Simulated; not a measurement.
# C5HO: the cost of one run

Method: the levels named in each step.

### Step 1. The structure to begin with

Bond lengths: C1–C2 1.223 Å, C2–C3 1.316 Å, C3–C4 1.261 Å, C4–C5 1.281 Å, C5–O6 1.171 Å, C1–H7 1.048 Å. Angles: C1–C2–C3 180.0°, C2–C1–H7 180.0°, C2–C3–C4 180.0°, C3–C4–C5 180.0°, C4–C5–O6 180.0°.

As a file:

```xyz
7

C     0.0000    0.0000   -2.5505
C     0.0000    0.0000   -1.3270
C     0.0000    0.0000   -0.0106
C     0.0000    0.0000    1.2509
C     0.0000    0.0000    2.5324
O     0.0000    0.0000    3.7033
H     0.0000    0.0000   -3.5985
```

### Step 2. A rough first relaxation, PBE-D4/def2-SVP

This run stands in another session on the same molecule. It ended at:

```xyz
7

C     0.0000    0.0000   -2.5896
C     0.0000    0.0000   -1.3395
C     0.0000    0.0000   -0.0094
C     0.0000    0.0000    1.2726
C     0.0000    0.0000    2.5755
O     0.0000    0.0000    3.7610
H     0.0000    0.0000   -3.6705
```

### Step 3. Relaxation, r2SCAN-D4/def2-TZVPP

The input, input.yaml:

```yaml
crystal:
  periodic: [false, false, false]
  atoms:
    - { symbol: C, position_ang: [0.0, 0.0, -2.58960087] }
    - { symbol: C, position_ang: [0.0, 0.0, -1.33947709] }
    - { symbol: C, position_ang: [0.0, 0.0, -0.00941928] }
    - { symbol: C, position_ang: [0.0, 0.0, 1.27259653] }
    - { symbol: C, position_ang: [0.0, 0.0, 2.57548928] }
    - { symbol: O, position_ang: [0.0, 0.0, 3.76095137] }
    - { symbol: H, position_ang: [0.0, 0.0, -3.67052994] }
magnetization:
  spin_polarized: true
  initial_magnetization: 1
basis:
  gaussian: { orbitals: def2-TZVPP }
hamiltonian:
  xc: r2scan
  dispersion: d4
relax:
  f_tol: 0.002
  max_steps: 150
```

Command:

```bash
$ dft run input.yaml --threads 4 --pin off --max-ram 10240MiB --backend cpu --events-out ev --progress --plain --runs-dir out
```

Q: Estimate wall time and peak memory on 4 threads of Arm Neoverse N1, shared host.

About 60 s, with a peak of 0.47 GiB.
